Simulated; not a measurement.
Related cells compared by their volume per atom.

Cell A: CeTaN3 (R3c), 10 atoms in the cell; this is a cell from a database of computed structures that this text hasn't matched to a measured one; spin state with PBE: no moments, k-point mesh 8×8×8 on the run's own vectors.
```
CELL_PARAMETERS angstrom
      2.83809     1.63857     4.68352
     -2.83809     1.63857     4.68352
      0.00000    -3.27715     4.68352
ATOMIC_POSITIONS crystal
  Ce 0.47623 0.47623 0.47623
  Ce 0.97623 0.97623 0.97623
  Ta 0.21068 0.21068 0.21068
  Ta 0.71068 0.71068 0.71068
  N  0.04232 0.43202 0.85706
  N  0.43202 0.85706 0.04232
  N  0.85706 0.04232 0.43202
  N  0.93202 0.54232 0.35706
  N  0.35706 0.93202 0.54232
  N  0.54232 0.35706 0.93202
```

Cell B: CeTaN3 (Pnma), 20 atoms in the cell; this is a structure built by hand that this text hasn't matched to a measured one; spin state with PBE: no moments, k-point mesh 6×6×4 on the run's own vectors.
```yaml
crystal:
  lattice:
    - [0.00000, 0.00000, 5.60967]
    - [5.72690, 0.00000, 0.00000]
    - [0.00000, 7.97701, 0.00000]
  atoms:
    - { symbol: Ce, position: [0.00731, 0.95328, 0.75000] }
    - { symbol: Ce, position: [0.99269, 0.04672, 0.25000] }
    - { symbol: Ce, position: [0.50731, 0.54672, 0.25000] }
    - { symbol: Ce, position: [0.49269, 0.45328, 0.75000] }
    - { symbol: Ta, position: [0.50000, 0.00000, 0.50000] }
    - { symbol: Ta, position: [0.00000, 0.50000, 0.50000] }
    - { symbol: Ta, position: [0.00000, 0.50000, 0.00000] }
    - { symbol: Ta, position: [0.50000, 0.00000, 0.00000] }
    - { symbol: N, position: [0.69783, 0.30293, 0.44717] }
    - { symbol: N, position: [0.30217, 0.69707, 0.55283] }
    - { symbol: N, position: [0.19783, 0.19707, 0.55283] }
    - { symbol: N, position: [0.80217, 0.80293, 0.44717] }
    - { symbol: N, position: [0.80217, 0.80293, 0.05283] }
    - { symbol: N, position: [0.19783, 0.19707, 0.94717] }
    - { symbol: N, position: [0.30217, 0.69707, 0.94717] }
    - { symbol: N, position: [0.69783, 0.30293, 0.05283] }
    - { symbol: N, position: [0.10125, 0.46856, 0.25000] }
    - { symbol: N, position: [0.89875, 0.53144, 0.75000] }
    - { symbol: N, position: [0.60125, 0.03144, 0.75000] }
    - { symbol: N, position: [0.39875, 0.96856, 0.25000] }
```

Plane-wave PAW calculations with the program, its default PAW set. Each column's cells are at rest at that level. The structures are the rest points that the relaxations reached, not proven lowest. Larger cells are relaxed on a coarser mesh till forces fall under 0.03 eV/Å, which some starts already meet. The meshes named are those of the closing points.

Values (Å³):

```
cell    PBE
----  -----
A     13.07
B     12.81
```

With PBE the value of A exceeds that of B by 0.26 Å³.
